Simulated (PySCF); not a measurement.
C3H5O2S (doublet state).
Structure used (GFN2-xTB), in Å, numbered top down from 1:
```xyz
11
C3H5O2S angstrom
C      2.239    0.433    0.140
C      0.951    0.468    0.260
S     -0.299   -0.677   -0.245
C     -1.826    0.284   -0.116
O     -0.055   -0.990   -1.631
O     -0.335   -1.752    0.709
H      2.866    1.228    0.520
H      2.788   -0.373   -0.346
H     -1.749    1.117   -0.802
H     -2.659   -0.356   -0.382
H     -1.915    0.622    0.908
```

The hyperfine couplings belong to this conformer and change with its torsions.

Identity: `C=[C]S(C)(=O)=O` [radical].

Computed with UKS B3LYP, pcH-1 on C H O S, non-relativistic, mean-field spin-orbit, GIAO (PySCF 2.14.0). One conformer (not necessarily the lowest) at the GFN2-xTB geometry, without solvent, vibrations or thermal averaging. The geometry wasn't refined by DFT: couplings that depend on bond lengths, twists or pyramidal angles can differ widely from those at the functional's own minimum. No stability test was run, so a lower SCF solution isn't excluded.

Principal values of hyperfine tensors in MHz (contact, dipolar and spin–orbit terms together), for some of the nuclei:

```csv
atom,isotope,A1,A2,A3
C2,13C,249.21,270.61,452.55
H8,1H,167.99,171.36,179.15
H7,1H,109.96,111.39,127.92
S3,33S,27.00,28.04,38.86
C1,13C,-34.33,-11.52,1.19
H10,1H,3.54,3.76,7.88
H11,1H,0.79,1.33,9.87
O5,17O,-30.73,8.72,10.22
```

(1) Give the isotropic coupling of each nucleus in MHz and in mT (g = 2.0023), and the anisotropic part.

(2) What spin density at the nucleus of O5 lies behind its contact coupling (g_N = -0.75752)?

(3) C4 (13C, g_N = 1.40482) isn't in the table. Its spin density at the nucleus is -0.005519 bohr⁻³. What is its contact coupling?

(4) Name the largest traceless tensor T of the table and describe it.

(5) What first-order splitting does H8 cause when the field lies along A1, A2 or A3 of its tensor (g taken as isotropic, no quadrupole term)?

Results:

(1) a_iso = (A1 + A2 + A3)/3, Ti = Ai − a_iso; 1 mT corresponds to 28.025 MHz. The tensors hold a spin–orbit part: the run splits a_iso into a_FC + a_SO, and T includes its anisotropic share.

```
atom  a_iso (MHz)    a_FC   a_SO  a_iso (mT)      T1      T2      T3
  C2       324.12  324.25  -0.13      11.565  -74.92  -53.51  128.43
  H8       172.83  172.84   0.00       6.167   -4.84   -1.47    6.31
  H7       116.42  116.43   0.00       4.154   -6.46   -5.04   11.50
  S3        31.30   31.33  -0.03       1.117   -4.30   -3.26    7.56
  C1       -14.89  -14.89   0.00      -0.531  -19.44    3.36   16.08
 H10         5.06    5.06   0.00       0.181   -1.52   -1.30    2.82
 H11         4.00    4.00   0.00       0.143   -3.21   -2.67    5.87
  O5        -3.93   -3.82  -0.11      -0.140  -26.80   12.65   14.15
```

(2) a_FC = (2μ0/3) gₑ μB g_N μN ρ(0)/(2S·h) = 800.24 MHz × g_N × ρ(0)/(2S), with ρ in bohr⁻³. With a_FC = -3.82 MHz and 2S = 1, ρ(0) = 0.006301 bohr⁻³. The nuclear moment is negative, so coupling and spin density have opposite signs.

(3) By the same relation, a_FC = -6.20 MHz. Its full tensor has the principal values -7.15, -6.82, -4.70 MHz.

(4) C2: -74.9, -53.5, 128.4 MHz (the dipolar term alone has -74.8, -53.5, 128.3), rhombic: the two smaller values differ by 17 % of the largest.

(5) 2 lines (I = 1/2), spaced by |A_i|/(g × 13.996): 5.99, 6.11, 6.39 mT along the axes of A1, A2 and A3.

The PySCF run behind this (11 atoms in its input) needed 41 s of wall time on one thread of Arm Neoverse V2, with a peak memory of 0.72 GiB. The host was shared with other jobs, which can slow a run.
